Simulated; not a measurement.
Computed against measured: atomisation enthalpy at 298 K

8 molecules with nitrogen; the atomisation enthalpy at 298 K in kJ/mol, computed less measured. Shapes, held fixed at every level: PBE0-D4/def2-TZVP. Flexible molecules stand in one conformer, not always the lowest. Thermal terms are harmonic and unscaled (PBE0-D4/def2-TZVP); the spin-orbit lowering of the free atoms is taken from their spectra. Programs: an electronic-structure code. Measured values: Active Thermochemical Tables, CRC Handbook of Chemistry and Physics.

Levels: A = HF/STO-3G; B = HF/def2-SVP; C = BHLYP-D4/def2-TZVPP; D = CCSD(T)/CBS estimate.

| molecule | from tabulated heats | A | B | C | D |
| --- | --- | --- | --- | --- | --- |
| NH3 (ammonia) | 1172 | -368 | -422 | -36 | +3 |
| H3NO (SMILES NO) | 1419 | -621 | -642 | -89 | +2 |
| C2H3N (isocyanomethane) | 2397 | -610 | -731 | -102 | -23 |
| CH3NO (formamide) | 2286 | -903 | -788 | -112 | -10 |
| CH4N2O (urea) | 3029 | -1294 | -1093 | -148 | -17 |
| C3H5N (SMILES [C-]#[N+]CC) | 3571 | -660 | -1003 | -122 | -19 |
| C3H7N (cyclopropylamine) | 4072 | -611 | -1139 | -114 | -8 |
| C4H11N (tert-butylamine) | 5859 | -575 | -1537 | -141 | -6 |

Sum up the errors.


```json
{"level": "HF/STO-3G", "kind": "Hartree–Fock", "mean error": "-705.2", "mean absolute error": "705.2", "worst case": "CH4N2O"}
{"level": "HF/def2-SVP", "kind": "Hartree–Fock", "mean error": "-919.4", "mean absolute error": "919.4", "worst case": "C4H11N"}
{"level": "BHLYP-D4/def2-TZVPP", "kind": "global hybrid", "mean error": "-108.0", "mean absolute error": "108.0", "worst case": "CH4N2O"}
{"level": "CCSD(T)/CBS estimate", "kind": "coupled cluster or CI", "mean error": "-9.8", "mean absolute error": "11.0", "worst case": "C2H3N"}
```

On this set CCSD(T)/CBS estimate has the smallest mean absolute error and HF/def2-SVP the largest. HF/STO-3G is too low in 8 of 8; HF/def2-SVP is too low in 8 of 8; BHLYP-D4/def2-TZVPP is too low in 8 of 8; CCSD(T)/CBS estimate is too low in 6 of 8. The tabulated values of C2H3N, CH4N2O are in doubt (older tables, estimates, or at odds with other calculations) and kept here. Over the 6 molecules whose values aren't doubted the mean absolute errors are A 623.0; B 921.8; C 102.3; D 8.0. For HF/def2-SVP and BHLYP-D4/def2-TZVPP the error grows with the size of the molecule. Hartree–Fock lacks correlation and underbinds. Rows in very small basis sets show the basis more than the method. The CBS estimate extrapolates MP2 from def2-TZVPP and def2-QZVPP and adds CCSD(T) − MP2 in the triple-zeta set, cores frozen. The set is small.

Timing: 68 of the runs behind this took 0.02 s to 5.1 min of wall time each (median 0.17 s), on 1 to 4 threads of various AMD EPYC, Arm Neoverse and Intel Xeon processors (where recorded). For example: CCSD(T)/def2-SVP single point (8 runs), 0.25 to 10 s each on 2 to 4 threads; BHLYP-D4/def2-TZVPP single point (8 runs), 0.4 to 6 s each on 2 to 4 threads; PBE0-D4/def2-TZVP vibrational analysis (8 runs), 7 s to 5.1 min each on 2 to 4 threads. This isn't a like-for-like benchmark. Some hosts were shared with other jobs. The program was a development build.
